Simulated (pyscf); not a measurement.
Addition across a multiple bond or ene-type step: H₂C=CH–CH₃ + F–F → H₃C–CH(F)–CH₂–F

Gas phase, singlet surface, charge 0. Bonds broken: F10–F11. Bonds formed: C2–F10, C3–F11. Structures and frequencies: ωB97X-D3(BJ)/def2-SVP in PySCF.

Transition state (Å):

```xyz
11

C     -2.2064     1.0602    -0.7301
C     -1.1075     0.0458    -0.6836
C      0.1672     0.2179    -1.2670
H     -3.0027     0.7341    -1.4162
H     -2.6068     1.1405     0.2925
H     -1.8310     2.0445    -1.0434
H     -1.4211    -0.9805    -0.4611
H      0.8650    -0.6184    -1.3446
H      0.4772     1.2009    -1.6304
F     -0.9660     0.7571     2.2622
F     -0.2686     0.4474     0.6212
```

One imaginary mode, 266i cm⁻¹; descent along it reached the two sides named.

| bond | change | reactant side (Å) | saddle | product side |
|---|---|---|---|---|
| F10–F11 | breaks | 1.386 | 1.810 | 2.9 |
| C2–F10 | forms | 4.2 | 3.0 | 1.387 |
| C3–F11 | forms | 3.0 | 1.951 | 1.376 |

Electronic energies relative to the separated reactants (kcal/mol):

```
level                   barrier  reaction energy  reverse barrier
----------------------  -------  ---------------  ---------------
ωB97X-D3(BJ)/def2-TZVP     16.7           -127.9            144.6
PBE/def2-TZVP             -11.1           -119.7            108.7
r²SCAN/def2-TZVP           -8.2           -126.6            118.3
B3LYP-D3(BJ)/def2-TZVP      0.9           -123.6            124.5
PBE0-D3(BJ)/def2-TZVP       4.7           -128.9            133.5
M06-2X/def2-TZVP           19.1           -132.1            151.2
ωB97M-D3(BJ)/def2-TZVP     16.0           -126.0            142.0
HF/def2-TZVP               48.6           -136.3            184.9
```

With ωB97M-D3(BJ)/def2-TZVP energies and thermal terms (ideal gas, 1 atm, RRHO with modes under 100 cm⁻¹ raised to 100, one conformer and one mirror image each, so no R ln 2 for the chiral saddle and product), in kcal/mol:

| T (K) | ΔH‡ | ΔG‡ | ΔH | ΔG |
|---|---|---|---|---|
| 298 | 16.0 | 26.5 | -122.6 | -111.7 |
| 600 | 16.4 | 36.9 | -122.7 | -100.5 |
| 900 | 16.8 | 47.1 | -122.4 | -89.4 |
| 1200 | 17.2 | 57.1 | -121.7 | -78.5 |

At PBE, r²SCAN this geometry lies under the reactants; that is no barrier but a single point on another level's saddle, and doesn't show where such a level's own saddle lies, if it has one. At the saddle there is also a short C–F contact that neither side keeps. From the product side, H₃C–CH•–F + •H₂C–F lies, by one bond made or cut, 46.1 kcal/mol under this saddle at ωB97M-D3(BJ). One saddle was located; it need not be the lowest between these sides. The saddle's closed-shell solution is unstable to symmetry breaking, while those of the reactants and the product are stable. A lower, symmetry-broken solution thus exists at this geometry; the saddle and its barriers are given for the restricted one, and are uncertain for that reason.
